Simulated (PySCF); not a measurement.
Screening by computed properties: pick the candidate that meets the target.

All species are isolated and taken at one optimised geometry, non-relativistic unless stated; the electronic structure was computed with PySCF and density fitting.

Dipoles, sizes and rotational constants follow the conformer. The torsions of the flexible species, by atom-mapped SMILES:
- `[F:1][CH2:2][C:3]1=[C:4]([F:5])[CH2:6]1`: F1–C2–C3–C4 -2°
- `[CH3:1][N:2]([CH3:3])[BH:4][F:5]`: C1–N2–B4–F5 0°
- `[CH3:1][O:2][C:3]1=[C:4]([CH3:5])[P@@:6]1(=[S:7])[CH2:8][OH:9]`: C1–O2–C3–C4 178°, C4–P6–C8–O9 -128°, H–O9–C8–P6 -31°
- `[CH2:1]=[CH:2][CH2:3][SiH2:4][AsH2:5]`: C1–C2–C3–Si4 104°, C2–C3–Si4–As5 52°, H–As5–Si4–C3 -82°, H–As5–Si4–C3 -175°

Question: Wanted: lowest triplet excitation (Tamm–Dancoff) above 5 eV (TDA PBE0/def2-SVPD) and smallest rotational constant below 2.73 GHz (PBE0-D3(BJ)/def2-SVP), at PBE0-D3(BJ)/def2-SVP geometries. Which candidate meets both?
A. `C#CC(C)(F)F` (C4H4F2)
B. `CN(C)BF` (C2H7BFN)
C. `FCC1=C(F)C1` (C4H4F2)
D. `[CH3][Mg][Cl]` (CH3ClMg)
E. `N=O` (HNO)

Answer: B. Computed values:
```csv
species,lowest triplet excitation (Tamm–Dancoff),smallest rotational constant
N=O (HNO),0.44 eV,40.452 GHz
FCC1=C(F)C1 (C4H4F2),4.50 eV,1.736 GHz
[CH3][Mg][Cl] (CH3ClMg),4.65 eV,2.336 GHz
C#CC(C)(F)F (C4H4F2),5.16 eV,2.768 GHz
CN(C)BF (C2H7BFN),5.64 eV,2.702 GHz
```

Question: Wanted: lowest singlet excitation above 5.7 eV (TDDFT PBE0/def2-SVPD) and dipole moment above 2 D (PBE0/def2-SVPD), at PBE0-D3(BJ)/def2-SVP geometries. Which candidate meets both?
A. `FCC1=C(F)C1` (C4H4F2)
B. `N=O` (HNO)
C. `[P@]1(CO)(=S)C(OC)=C1C` (C5H9O2PS)
D. `C=CC[SiH2][AsH2]` (C3H9AsSi)

Answer: A. Computed values:
| species | lowest singlet excitation | dipole moment |
| --- | --- | --- |
| N=O (HNO) | 1.52 eV | 1.68 D |
| [P@]1(CO)(=S)C(OC)=C1C (C5H9O2PS) | 5.14 eV | 4.71 D |
| C=CC[SiH2][AsH2] (C3H9AsSi) | 6.19 eV | 0.62 D |
| FCC1=C(F)C1 (C4H4F2) | 6.42 eV | 2.40 D |

Question: Wanted: electronic spatial extent ⟨r²⟩ about the centre of nuclear charge below 500 bohr² (PBE0/def2-SVPD) and HOMO energy below -7.3 eV (PBE0/def2-SVPD), at PBE0-D3(BJ)/def2-SVP geometries. Which candidate meets both?
A. `N=O` (HNO)
B. `FCC1=C(F)C1` (C4H4F2)
C. `CN(C)BF` (C2H7BFN)
D. `C#CC(C)(F)F` (C4H4F2)
E. `[CH3][Mg][Cl]` (CH3ClMg)
F. `COC1=C(C)[P@@]1(=S)CO` (C5H9O2PS)

Answer: C. Computed values:
```csv
species,electronic spatial extent ⟨r²⟩ about the centre of nuclear charge,HOMO energy
N=O (HNO),51 bohr²,-7.15 eV
CN(C)BF (C2H7BFN),466 bohr²,-7.36 eV
[CH3][Mg][Cl] (CH3ClMg),512 bohr²,-7.70 eV
C#CC(C)(F)F (C4H4F2),523 bohr²,-8.73 eV
FCC1=C(F)C1 (C4H4F2),628 bohr²,-7.26 eV
COC1=C(C)[P@@]1(=S)CO (C5H9O2PS),1824 bohr²,-6.71 eV
```

Question: Wanted: HOMO–LUMO gap above 6.5 eV (PBE0/def2-SVPD) and static isotropic polarisability above 80 au (PBE0/def2-SVPD), at PBE0-D3(BJ)/def2-SVP geometries. Which candidate meets both?
A. `N=O` (HNO)
B. `[CH3][Mg][Cl]` (CH3ClMg)
C. `FCC1=C(F)C1` (C4H4F2)
D. `COC1=C([P@@]1(=S)CO)C` (C5H9O2PS)
E. `C=CC[SiH2][AsH2]` (C3H9AsSi)

Answer: E. Computed values:
```
                         species  HOMO–LUMO gap  static isotropic polarisability
                       N=O (HNO)        4.26 eV                          14.2 au
COC1=C([P@@]1(=S)CO)C (C5H9O2PS)        6.38 eV                         116.4 au
         [CH3][Mg][Cl] (CH3ClMg)        6.59 eV                          53.1 au
     C=CC[SiH2][AsH2] (C3H9AsSi)        7.14 eV                         100.7 au
            FCC1=C(F)C1 (C4H4F2)        7.69 eV                          48.2 au
```

Wall times: PBE0-D3(BJ)/def2-SVP geometry optimisation (5 runs, 3 to 12 atoms), 3.1 to 39 s each; TDDFT PBE0/def2-SVPD (7 runs, 3 to 18 atoms), 3.8 s to 5.3 min each. They ran on one thread of Arm Neoverse N1 or Intel Xeon 6975P-C (where recorded). This isn't a like-for-like benchmark. Some hosts were shared, so the times are rough.
